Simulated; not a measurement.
Input file:

```yaml
crystal:
  periodic: [false, false, false]
  atoms:
    - {symbol: B, position_ang: [-0.009373, -0.242435, 1.564518]}
    - {symbol: Si, position_ang: [-0.010206, -0.180614, -0.906241]}
    - {symbol: C, position_ang: [0.037758, 0.727168, 0.506988]}
    - {symbol: H, position_ang: [-0.065019, -1.032001, 2.429667]}
basis:
  gaussian: {orbitals: cc-pVDZ}
magnetization: {spin_polarized: false}
hamiltonian: {pseudopotentials: {relativity: scalar}}
correlation: {method: caspt2, electrons: outside_noble_gas}
output: {forces: true}
```

```sh
$ dft run in.yaml --threads 1 --pin off --events-out ev --progress --plain --max-ram 2393MiB
```

(1) What does the program do with this input?

Results:

(1) Refused. The input was made wrong on purpose (a method name that the input doesn't accept), so the run isn't a sound calculation of what was asked.
```
Error: YAML parse error: error: line 12 column 23: unknown variant `caspt2`, expected one of mp2, rpa, ccsd, ccsd_t, bccd, bccd_t, ccsdt, ccsdt_q, ccsdt_q_b, ccsdtq, fci, sc_nevpt2, fic_nevpt4_sd, fic_mrcisd_q, fic_mrcisd_q_relaxed
  --> <input>:12:23
   |
10 | magnetization: {spin_polarized: false}
11 | hamiltonian: {pseudopotentials: {relativity: scalar}}
12 | correlation: {method: caspt2, electrons: outside_noble_gas}
   |                       ^ unknown variant `caspt2`, expected one of mp2, rpa, ccsd, ccsd_t, bccd, bccd_t, ccsdt, ccsdt_q, ccsdt_q_b, ccsdtq, fci, sc_nevpt2, fic_nevpt4_sd, fic_mrcisd_q, fic_mrcisd_q_relaxed
13 | output: {forces: true}
   |
```

Timing: the CCSD(T)/cc-pVDZ run behind this (4 atoms in its input) lasted 0.03 s of wall time on one thread of Arm Neoverse V2. The host was shared with other jobs. The program was a development build.
